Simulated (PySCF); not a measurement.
Structure problem from calculated spectra and properties.

Formula: C4H11P.

| Item | Value |
| --- | --- |
| 13C NMR | chemical shifts (computed TMS as zero) by class: 21.0 (3 C), -9.1 (1 C) ppm [GIAO PBE0/pcSseg-1] |
| Triplet | lowest triplet excitation (Tamm–Dancoff): 4.35 eV [TDA CAM-B3LYP/def2-SVPD] |
| Rotational structure | rotational constants A, B, C: 3.643, 3.535, 3.267 GHz [PBE0-D3(BJ)/def2-SVP] |
| 1H NMR | chemical shifts (computed TMS as zero) by class: 1.19 (9 H), -0.48 (2 H) ppm [GIAO PBE0/pcSseg-1] |
| Polarisability | 79.5 au [CAM-B3LYP/def2-SVPD] |
| UV, strongest line | among the 10 lowest singlet transitions: S7 at 6.32 eV (196 nm, f = 0.084) [TDDFT CAM-B3LYP/def2-SVPD] |

Gas-phase values; electronic properties from PySCF, density fitting. Levels stand in brackets. Isolated species at its PBE0-D3(BJ)/def2-SVP geometry, gas phase. NMR values are class means; diastereotopic atoms form classes of their own.

**Question.** Give a SMILES that accounts for the data.

**Answer.** Numbering: `[CH2:1]=[P:2]([CH3:3])([CH3:4])[CH3:5]`. 4 carbons fall into 2 classes; from least to most shielded: sp3 carbon bound to phosphorus [C3/C4/C5] (21.0 ppm, 3 C, up to 10.2 ppm apart in this geometry), carbon bonded to P and 2 H [C1] (-9.1 ppm). Hydrogen classes from least to most shielded: 9 H on 3 like atoms (sp3 carbon bound to phosphorus), C3/C4/C5 (1.19 ppm, a mean of values up to 0.7 ppm apart in this geometry), 2 H on a carbon bonded to P and 2 H, C1 (-0.48 ppm). The optimised geometry has point group Cs and is an asymmetric top. Structure: `C=P(C)(C)C`. Computed isomers that give other values at the same levels: `CCPCC` (rotational constant A: 12.875 GHz; this holds for the one conformer computed). The assignments are read from this structure; whether some other isomer fits the data as well wasn't checked.

Wall time of the runs with 16 atoms in the input: PBE0/pcSseg-1 NMR shielding, 16 s; PBE0-D3(BJ)/def2-SVP geometry optimisation (2 runs), 15 to 37 s each; TDDFT CAM-B3LYP/def2-SVPD, 46 s. They ran on one thread of AMD EPYC 9R45 or Arm Neoverse V2. The times give a sense of scale, and aren't a controlled comparison. The hosts were shared with other jobs, which can slow a run.
